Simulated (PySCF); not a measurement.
3-dimethylamino-1-propyne, C5H9N.
SMILES with atom numbers: `[CH:1]#[C:2][CH2:3][N:4]([CH3:5])[CH3:6]` (hydrogens: H7 on C1; H8, H9 on C3; H10, H11, H12 on C5; H13, H14, H15 on C6)

Method: PBE0-D3(BJ)/def2-SVP geometry optimisation, gas phase in PySCF; density fitting, grid level 2; the optimiser is geomeTRIC in internal coordinates, started from a GFN2-xTB structure.

Geometry at step 0:
```
atom  x, y, z in Å
C1      1.4228   -2.5704   -0.9108
C2      0.7060   -1.7945   -0.3488
C3     -0.1470   -0.8460    0.3428
N4     -0.4571    0.3066   -0.4917
C5      0.7319    1.0658   -0.8129
C6     -1.4671    1.1393    0.1210
H7      2.0416   -3.2593   -1.4035
H8      0.3495   -0.5504    1.2894
H9     -1.0880   -1.3473    0.5940
H10     0.4675    1.8617   -1.5078
H11     1.4547    0.4074   -1.2917
H12     1.2010    1.5175    0.0775
H13    -1.1424    1.5699    1.0831
H14    -1.7088    1.9560   -0.5578
H15    -2.3690    0.5517    0.2896
```

Problem. What forces act on the atoms?

Solution. 
```json
{"atom": "C1", "Fx (eV/Å)": "0.283", "Fy (eV/Å)": "-0.335", "Fz (eV/Å)": "-0.207"}
{"atom": "C2", "Fx (eV/Å)": "-0.680", "Fy (eV/Å)": "0.666", "Fz (eV/Å)": "0.627"}
{"atom": "C3", "Fx (eV/Å)": "-0.073", "Fy (eV/Å)": "0.433", "Fz (eV/Å)": "-0.507"}
{"atom": "N4", "Fx (eV/Å)": "0.102", "Fy (eV/Å)": "0.073", "Fz (eV/Å)": "0.330"}
{"atom": "C5", "Fx (eV/Å)": "-0.498", "Fy (eV/Å)": "-0.326", "Fz (eV/Å)": "0.064"}
{"atom": "C6", "Fx (eV/Å)": "0.418", "Fy (eV/Å)": "-0.412", "Fz (eV/Å)": "-0.270"}
{"atom": "H7", "Fx (eV/Å)": "0.644", "Fy (eV/Å)": "-0.705", "Fz (eV/Å)": "-0.516"}
{"atom": "H8", "Fx (eV/Å)": "-0.008", "Fy (eV/Å)": "0.012", "Fz (eV/Å)": "0.254"}
{"atom": "H9", "Fx (eV/Å)": "-0.197", "Fy (eV/Å)": "-0.091", "Fz (eV/Å)": "0.180"}
{"atom": "H10", "Fx (eV/Å)": "-0.007", "Fy (eV/Å)": "0.308", "Fz (eV/Å)": "-0.251"}
{"atom": "H11", "Fx (eV/Å)": "0.309", "Fy (eV/Å)": "-0.130", "Fz (eV/Å)": "-0.184"}
{"atom": "H12", "Fx (eV/Å)": "0.176", "Fy (eV/Å)": "0.157", "Fz (eV/Å)": "0.249"}
{"atom": "H13", "Fx (eV/Å)": "0.047", "Fy (eV/Å)": "0.165", "Fz (eV/Å)": "0.308"}
{"atom": "H14", "Fx (eV/Å)": "-0.152", "Fy (eV/Å)": "0.321", "Fz (eV/Å)": "-0.174"}
{"atom": "H15", "Fx (eV/Å)": "-0.366", "Fy (eV/Å)": "-0.137", "Fz (eV/Å)": "0.097"}
```

The largest, 1.14 eV/Å, acts on C2; the rms over all components is 0.336 eV/Å. The forces sum to zero within rounding, as they must for an isolated molecule in no field.

Problem. Give the force on C2 in Eh/bohr and in nN.

Solution. 1.140 eV/Å ÷ 51.422 = 0.02217 Eh/bohr, and 1.140 eV/Å × 1.602 = 1.83 nN.

Problem. How far is this geometry from the end of the optimisation?

Solution. 0.055 eV above it, and 0.038 Å rms away after alignment. The bonds farthest from their final lengths, with half the difference of the two atoms' forces along the bond (positive lengthens):

```tsv
bond	now (Å)	final (Å)	force along bond (eV/Å)
C1–H7	1.049	1.074	+0.30
C1≡C2	1.196	1.211	+0.81
C6–H13	1.103	1.115	+0.31
C6–H15	1.090	1.101	+0.28
C5–H12	1.103	1.114	+0.32
C5–H10	1.089	1.100	+0.27
```

The angle farthest from its final value is H8–C3–H9, 108.1° against 105.8°.

Of the 6 listed bonds off by 0.010 Å or more, this force points towards the final length in 6.

The cost below is that of the whole optimisation. On an AMD EPYC 9R14 with one thread, shared host with 192 logical CPUs at a one-minute load of 98, this took 22 s of wall time and 0.71 GiB of memory at its peak.
